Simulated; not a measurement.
System: chalcopyrite AgGaS₂. Method: revPBE (plane waves, PAW).

The run printed, among other lines:

```
Relaxation: its limit of steps is 80 (relax.max_steps)
Crystal: 8 atoms, lattice volume = 189.844 Å³
Basis set: ecut = 520 eV, 5109 PW (Γ), exchange–correlation on 108×108×108 points (8 copies of the dense FFT grid, shifted against one another)
Bands: 53, of which v1, the nominal top of the filled ones, is band 44 counted from 1 (43 counted from 0)
Symmetry: 8 space group operations
Space group: I-42d (ITA 122), of the structure as read, at distance tolerance 5.7e-5 Å
k-points: 59 of 512 (time reversal used)
Functional: x = revpbe(κ = 1.245, μ = 0.2195149727645171), c = pbe(β = 0.06672455060314922)
SCF iter   1: F=—  HF=-26388.851761 eV  |F-HF|=—  |Δ(HF+E_count)|=         —  Δρ=2.74e-3  dr2=1.23e-2
SCF iter   2: F=—  HF=-26388.853329 eV  |F-HF|=—  |Δ(HF+E_count)|=   1.57e-3  Δρ=1.17e-3  dr2=2.14e-3
  ...
SCF 1 converged in 8 iterations: F = -26388.853839 eV  dr2 = 6.64e-9
Crystal: 8 atoms, lattice volume = 189.844 Å³
Basis set: ecut = 520 eV, 5117 PW (Γ), exchange–correlation on 108×108×108 points (8 copies of the dense FFT grid, shifted against one another)
Initial density: handed on by an earlier stage of this run
SCF 2 converged in 4 iterations: F = -26388.856588 eV  dr2 = 6.35e-7
Crystal: 8 atoms, lattice volume = 189.844 Å³
SCF 3 converged in 5 iterations: F = -26388.856783 eV  dr2 = 1.01e-8
Crystal: 8 atoms, lattice volume = 189.844 Å³
SCF iter   6: F=—  HF=-26388.856782 eV  |F-HF|=—  |Δ(HF+E_count)|=  2.84e-10  Δρ=1.49e-7  dr2=3.17e-11
SCF iter   7: F=-26388.856782 eV  HF=-26388.856782 eV  |F-HF|=3.64e-12  |Δ(HF+E_count)|=  4.73e-11  Δρ=4.45e-8  dr2=3.60e-12
SCF 4 converged in 7 iterations: F = -26388.856782 eV  dr2 = 3.60e-12
SCF converged after 7 iterations
Free energy (F): -26388.856782 eV
Internal energy: -26388.856782 eV  (E = F + TS)
E sigma→0 (E₀):  -26388.856782 eV
Fermi energy:    6.421349 eV
--- Forces (eV/Å), atoms counted from 1 ---
  atom   1  Ga     0.00000000    -0.00000000    -0.00000000
  atom   2  Ga     0.00000000     0.00000000     0.00000000
  atom   3  Ag     0.00000000     0.00000000     0.00000000
  atom   4  Ag     0.00000000    -0.00000000     0.00000000
  atom   5  S     -0.00149192     0.00000000     0.00000000
  atom   6  S     -0.00000000     0.00149192     0.00000000
  atom   7  S      0.00149192     0.00000000     0.00000000
  atom   8  S     -0.00000000    -0.00149192    -0.00000000
--- Stress (GPa, compression-positive) ---
       -1.903856       0.000000       0.000000
       -0.000000      -1.903856       0.000000
       -0.000000       0.000000      -1.922195
  P = ⅓ Tr σ = -1.9100 GPa (-19.100 kbar)
```

Problem. Write an input file that could have produced this run (the log leaves some choices open).

Solution. This is not unique; one that fits is 
Input:
```yaml
crystal:
  lattice:
    - [-2.960460293, 2.960460293, 5.4152450189]
    - [2.960460293, -2.960460293, 5.4152450189]
    - [2.960460293, 2.960460293, -5.4152450189]
  atoms:
    - { symbol: Ga, position: [0.5, 0.5, 0.0] }
    - { symbol: Ga, position: [0.25, 0.75, 0.5] }
    - { symbol: Ag, position: [0.0, 0.0, 0.0] }
    - { symbol: Ag, position: [0.75, 0.25, 0.5] }
    - { symbol: S, position: [0.875, 0.8362480031, 0.4612480031] }
    - { symbol: S, position: [0.1637519969, 0.625, 0.0387519969] }
    - { symbol: S, position: [0.375, 0.4137519969, 0.5387519969] }
    - { symbol: S, position: [0.5862480031, 0.125, 0.9612480031] }
basis:
  ecutwfc: 520
  ecutrho_ratio: 4
  xc_grid: 2
kpoints:
  mp_grid: { grid: [8, 8, 8] }
hamiltonian:
  xc: revpbe
  dispersion: none
  pseudopotentials: { kind: paw }
scf:
  occupations: { method: fermi_dirac, width: 0.01 }
output:
  forces: true
  stress: true
  eigenvalues: true
relax:
  f_tol: 0.004
  escape_saddle: false
  max_steps: 80
  cell: { stress_tol: 0.02, fix: [volume] }
```

The cell is one volume of an energy–volume scan, off the minimum.

The PAW data were made under PBE.

Note: the cell is over a tenth larger than the published one: the level's own overestimate first of all, though another phase or state, or a fault of the published cell, is possible.

The program is an electronic-structure code.
